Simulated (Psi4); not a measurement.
# C2H6O2 (ethylene glycol): PBE0/6-31G(d) (spherical functions)

What is the vertical singlet–triplet gap of C2H6O2 (ethylene glycol) at PBE0/6-31G* (spherical functions)? 

Program for the calculation: Psi4 1.11.

3 further runs of the same task are left out: 2 that didn't finish, 1 set aside as unsound or not needed.

**1. The system as given**

The species is C2H6O2 (10 atoms), meant as a singlet with charge 0. SMILES: `OCCO`. The shape is that of a PBE0-D4/def2-TZVP optimisation. This is one conformer, not always the lowest.

Bond lengths: O1–C2 1.405 Å, C2–C3 1.511 Å, C3–O4 1.418 Å, O1–H5 0.964 Å, C2–H6 1.103 Å, C2–H7 1.094 Å, C3–H8 1.098 Å, C3–H9 1.092 Å, O4–H10 0.961 Å. Some angles: O1–C2–C3 111.3°, C2–C3–O4 110.8°, O1–C2–H6 110.9°, O1–C2–H7 107.6°, C3–C2–H6 109.4°, C3–C2–H7 110.1°, C2–O1–H5 106.3°, C2–C3–H8 110.6°, C2–C3–H9 109.7°, O4–C3–H8 111.6°.

**2. A single-point energy at PBE0/6-31G(d) (spherical functions)**

The input, c2h6o2.in:

```
memory 2.2 GB

molecule system {
  O      1.594740     0.477540    -0.358550
  C      0.467310     0.567480     0.474870
  C     -0.466910    -0.601430     0.262960
  O     -0.861020    -0.691060    -1.096370
  H      1.272180     0.189190    -1.220010
  H     -0.078840     1.509510     0.299070
  H      0.820990     0.583590     1.509640
  H     -1.334450    -0.528250     0.931350
  H      0.055390    -1.535640     0.481230
  H     -1.469390     0.029060    -1.284180
  symmetry c1
  no_reorient
  no_com
}

set puream true
set e_convergence 1e-09
set d_convergence 1e-08
set scf_type pk
set dft_radial_points 99
set dft_spherical_points 590

energy_value, wavefunction = energy('pbe0/6-31G*', return_wfn=True)
oeprop(wavefunction, 'MULLIKEN_CHARGES', 'LOWDIN_CHARGES', 'DIPOLE', title='PBE0')
```

Run with:

```sh
psi4 -n 1 c2h6o2.in c2h6o2.out
```

c2h6o2.out:

```text
[...]
  Running in c1 symmetry.
[...]
  Nuclear repulsion =  133.970475283770668
[...]
  Multiplicity = 1
[...]
  Nalpha       = 17
  Nbeta        = 17
[...]
    Number of basis functions: 68
[...]
   @RKS iter   1:  -229.76335539805640   -3.00780e-01   1.03369e-02 ADIIS/DIIS
[...]
   @RKS iter  11:  -229.98017083902971   -4.26326e-13   6.35000e-09 DIIS
[...]
    Orbital Energies [Eh]
    ---------------------
    Doubly Occupied:
       1A    -19.227695     2A    -19.204250     3A    -10.273223
       4A    -10.266872     5A     -1.067415     6A     -1.036365
       7A     -0.760158     8A     -0.647316     9A     -0.537363
      10A     -0.511891    11A     -0.478059    12A     -0.452515
      13A     -0.411991    14A     -0.354391    15A     -0.345908
      16A     -0.301980    17A     -0.269590
[...]
  @RKS Final Energy:  -229.98017083902971
   => Energetics <=
    Nuclear Repulsion Energy =            133.9704752837706678
    One-Electron Energy =                -579.3212306433064214
    Two-Electron Energy =                 238.1986749293293997
    DFT Exchange-Correlation Energy =     -22.8280904088233569
    Empirical Dispersion Energy =           0.0000000000000000
    VV10 Nonlocal Energy =                  0.0000000000000000
    Total Energy =                       -229.9801708390297108
[...]
 Multipole Moments:
 ------------------------------------------------------------------------------------
     Multipole            Electronic (a.u.)      Nuclear  (a.u.)        Total (a.u.)
 ------------------------------------------------------------------------------------
 L = 1.  Multiply by 2.5417464519 to convert [e a0] to [Debye]
 Dipole X            :        -10.5805117            9.7094884           -0.8710232
 Dipole Y            :          3.4127099           -3.1452602            0.2674497
 Dipole Z            :         12.4418868          -12.2743003            0.1675865
 Magnitude           :                                                    0.9264427
[...]
  Mulliken Charges: (a.u.)
   Center  Symbol    Alpha    Beta     Spin     Total
       1     O     4.32609  4.32609  0.00000 -0.65219
       2     C     3.03623  3.03623  0.00000 -0.07245
       3     C     3.05893  3.05893  0.00000 -0.11786
       4     O     4.32560  4.32560  0.00000 -0.65121
       5     H     0.28909  0.28909  0.00000  0.42183
       6     H     0.43256  0.43256  0.00000  0.13488
       7     H     0.41381  0.41381  0.00000  0.17238
       8     H     0.42276  0.42276  0.00000  0.15448
       9     H     0.40393  0.40393  0.00000  0.19214
      10     H     0.29100  0.29100  0.00000  0.41800
[...]
```

It took 14 s on 1 thread of Intel Xeon Platinum 8488C (Sapphire Rapids), shared host; peak memory 1.3 GiB.

**3. The triplet**

The input, c2h6o2.inp:

```
memory 2.2 GB

molecule {
  0 3
  O      1.594740     0.477540    -0.358550
  C      0.467310     0.567480     0.474870
  C     -0.466910    -0.601430     0.262960
  O     -0.861020    -0.691060    -1.096370
  H      1.272180     0.189190    -1.220010
  H     -0.078840     1.509510     0.299070
  H      0.820990     0.583590     1.509640
  H     -1.334450    -0.528250     0.931350
  H      0.055390    -1.535640     0.481230
  H     -1.469390     0.029060    -1.284180
  symmetry c1
  no_reorient
  no_com
}

set globals {
  basis                6-31G*
  reference            uks
  puream               true
  e_convergence        1e-09
  d_convergence        1e-08
  scf_type             pk
  dft_radial_points    99
  dft_spherical_points 590
  maxiter              100
}

e_tot, wfn = energy("pbe0", return_wfn=True)
oeprop(wfn, "MAYER_INDICES", "QUADRUPOLE", "DIPOLE")
```

Run with:

```sh
psi4 c2h6o2.inp c2h6o2.out -n 1
```

c2h6o2.out:

```text
[...]
  Running in c1 symmetry.
[...]
  Nuclear repulsion =  133.970475283770668
[...]
  Multiplicity = 3
[...]
  Nalpha       = 18
  Nbeta        = 16
[...]
    Number of basis functions: 68
[...]
   @UKS iter   1:  -229.48012709059540   -1.75515e-02   9.42327e-03 DIIS/ADIIS
[...]
   @UKS iter  20:  -229.70377083938209   -5.22959e-12   8.43833e-09 DIIS
[...]
   @S^2 Observed:                2.005041470E+00
[...]
    Orbital Energies [Eh]
    ---------------------
    Alpha Occupied:
       1A    -19.326553     2A    -19.259104     3A    -10.312956
       4A    -10.311677     5A     -1.151537     6A     -1.092613
       7A     -0.809191     8A     -0.690268     9A     -0.590154
      10A     -0.565480    11A     -0.530885    12A     -0.507540
      13A     -0.460070    14A     -0.431988    15A     -0.405358
      16A     -0.375941    17A     -0.327469    18A     -0.021822
    Alpha Virtual:
      19A      0.095463    20A      0.112736    21A      0.122362
      22A      0.144833    23A      0.148248    24A      0.186999
      25A      0.210366    26A      0.227529    27A      0.506332
[...]
  @UKS Final Energy:  -229.70377083938209
   => Energetics <=
    Nuclear Repulsion Energy =            133.9704752837706678
    One-Electron Energy =                -577.5235708359932687
    Two-Electron Energy =                 236.5886319734378560
    DFT Exchange-Correlation Energy =     -22.7393072605973501
    Empirical Dispersion Energy =           0.0000000000000000
    VV10 Nonlocal Energy =                  0.0000000000000000
    Total Energy =                       -229.7037708393820878
[...]
 Multipole Moments:
 ------------------------------------------------------------------------------------
     Multipole            Electronic (a.u.)      Nuclear  (a.u.)        Total (a.u.)
 ------------------------------------------------------------------------------------
 L = 1.  Multiply by 2.5417464519 to convert [e a0] to [Debye]
 Dipole X            :         -9.6071310            9.7094884            0.1023574
 Dipole Y            :          2.9095664           -3.1452602           -0.2356937
 Dipole Z            :         13.0663261          -12.2743003            0.7920258
 Magnitude           :                                                    0.8326665
 L = 2.  Multiply by 1.3450342976 to convert [e a0^2] to [Debye ang]
 Quadrupole XX       :       -149.0467340          125.4740926          -23.5726414
 Quadrupole XY       :        -54.7410713           54.6605920           -0.0804793
[...]
```

Wall time 32 s (1 thread of Intel Xeon Platinum 8488C (Sapphire Rapids), shared host); peak memory 1.3 GiB.

**4. What came out**

Level: PBE0/6-31G* (spherical functions).

| quantity | value |
| --- | --- |
| singlet: total energy | -229.98017 Eh |
| singlet: dipole moment | 2.35 D |
| singlet: HOMO energy | -7.34 eV |
| singlet: LUMO energy | 2.08 eV |
| singlet: HOMO–LUMO gap | 9.42 eV |
| triplet: total energy | -229.70377 Eh |
| triplet: dipole moment | 2.12 D |
| triplet: HOMO energy (highest over α and β) | -0.59 eV |
| triplet: ⟨S²⟩ | 2.005 |
| vertical energy of the triplet above the singlet | 7.521 eV |

In words: At this shape the triplet lies 7.52 eV (173 kcal/mol) above the singlet.
